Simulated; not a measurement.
Species: C₅H₁₂O, charge 0, multiplicity 1. SMILES: CC(C)CCO
Geometry from a B3LYP-D3(BJ)/def2-TZVP optimisation:
```
C
H 1 1.0970
C 1 1.5290 2 107.78
H 3 1.0918 1 111.33 2 60.29
H 3 1.0919 4 108.03 1 122.37
H 3 1.0935 4 107.74 5 116.12
C 1 1.5304 2 107.94 3 -119.37
H 7 1.0908 1 112.21 2 -56.72
H 7 1.0919 8 107.54 1 -122.16
H 7 1.0938 8 107.79 9 -115.87
C 1 1.5327 2 107.78 3 118.91
H 11 1.0935 1 109.31 2 -64.35
H 11 1.0949 12 106.60 1 118.41
C 11 1.5165 12 107.64 13 116.62
H 14 1.0956 11 110.71 12 -172.91
H 14 1.0985 15 107.75 11 119.96
O 14 1.4273 15 110.27 16 120.76
H 17 0.9623 14 108.80 15 -56.14
```

HF/6-31G* beside other levels, property by property. Terms: atomisation electronic, to ground-state atoms; open shells spin-unrestricted; no dispersion term unless named; non-relativistic; 6-31G* and kin with 6d, 5d where marked; frozen cores in correlated levels; no spin-orbit coupling. CBS marks a two-point X^-3 extrapolation of the correlation energy; Hartree-Fock from the larger set. The bracket is a focal-point correction in the basis named. Ab initio and DFT rows: single points at B3LYP-D3(BJ) geometries, with unscaled harmonic terms from B3LYP/6-31G* at its own minima, enthalpies of formation by atomisation with measured atoms.

Measured values: CRC Handbook, as tabulated in the package chemicals; they hold spin-orbit and core effects, anharmonicity and other conformers. For CC(C)CCO (enthalpy of formation at 298 K) the tabulated value and CCSD(T)/CBS(cc-pVTZ,cc-pVQZ) part by 3.4 kcal/mol: another conformer or state, missing terms or a fault of the table's entry are possible. Coupled cluster is a level with limits of its own, used here on species with T1 under 0.025 (0.045 for open shells) and stable references: (a) RI-MP2/CBS(cc-pVTZ,cc-pVQZ)+[CCSD(T)-MP2]/cc-pVTZ; (b) CCSD(T)/CBS(cc-pVTZ,cc-pVQZ).

| property | HF/6-31G* | PBE/6-31G* | B3LYP/6-31G* | B3LYP/def2-TZVPD | to compare with |
|---|---|---|---|---|---|
| C-H bond dissociation enthalpy at 298 K, to C[C](C)CCO + H atom (kcal/mol) | 71.2 | 90.8 | 92.6 | 91.6 | 97.4 coupled cluster (a) |
| C-H bond dissociation enthalpy at 298 K, to [CH2]C(C)CCO + H atom (kcal/mol) | 76.4 | 99.5 | 100.6 | 98.7 | 102.3 coupled cluster (a) |
| proton affinity at O (heteroatom site), enthalpy at 298 K, to CC(C)CC[OH2+] (kcal/mol) | 191.9 | 191.4 | 191.8 | 189.2 | 189.1 coupled cluster (a) |
| atomisation energy (kcal/mol) | 1261.4 | 1719.4 | 1680.6 | 1678.3 | 1692.2 coupled cluster (b) |
| enthalpy of formation at 298 K (kcal/mol) | 362.4 | -95.5 | -56.8 | -54.4 | -71.9 measured |
| C-C bond dissociation enthalpy at 298 K, to C[CH]C + [CH2]CO (kcal/mol) | 57.2 | 84.1 | 79.7 | 75.0 | 88.4 coupled cluster (a) |

As the rows show:
- C-H bond dissociation enthalpy at 298 K, to C[C](C)CCO + H atom: HF/6-31G* lies 26.2 kcal/mol below coupled cluster.
- C-H bond dissociation enthalpy at 298 K, to [CH2]C(C)CCO + H atom: HF/6-31G* lies 25.9 kcal/mol below coupled cluster.
- proton affinity at O (heteroatom site), enthalpy at 298 K, to CC(C)CC[OH2+]: HF/6-31G* lies 2.8 kcal/mol above coupled cluster.
- atomisation energy: HF/6-31G* lies 430.8 kcal/mol below coupled cluster.
- enthalpy of formation at 298 K: HF/6-31G* lies 434.3 kcal/mol above the measured value.
- C-C bond dissociation enthalpy at 298 K, to C[CH]C + [CH2]CO: HF/6-31G* lies 31.2 kcal/mol below coupled cluster.

The properties are those with a value to compare with, at most eight drawn at random. No case is left out for the size of its miss. Left out are saddle points of the reference geometry, anions that the best level run finds unbound, excited spin states, species near biochemistry, 298 K rows of species without real B3LYP wavenumbers, cases with under five habitual levels, runs that failed or that the program found above a lower state of the same kind, table entries that another table contradicts, and a share of species set aside by lot.
